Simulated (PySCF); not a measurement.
Gas-phase reaction: 2 C₂H₂ (acetylene) + 4 H ⇌ C₄H₈ (1-butene)

Energies from PySCF, thermal terms from the rigid-rotor harmonic-oscillator model, ideal gas at 1 bar. Table values come from the NASA 1993 polynomials. † marks an energy on the PBE0/def2-TZVP geometry and frequencies; other levels use their own. MP2 freezes the core. 6-31G* has spherical d functions here. Open shells (unrestricted): H (multiplicity 2); the rest are closed-shell singlets. MP2 isn't extrapolated to the basis-set limit.

Levels: a) MP2/def2-SVP†; b) PBE/def2-TZVP†; c) HF/def2-TZVP†; d) LDA/def2-TZVP†; e) HF/6-31G*.

Question: Order the levels by the distance of their ΔH°(298 K) from the table for this reaction, closest first.

Answer: b (+12 kJ), a (+69 kJ), d (-170 kJ), e (+200 kJ), c (+231 kJ)

The table gives -1329 kJ. The order holds for this reaction alone, and for the 1993 entries, some of which have been revised since.
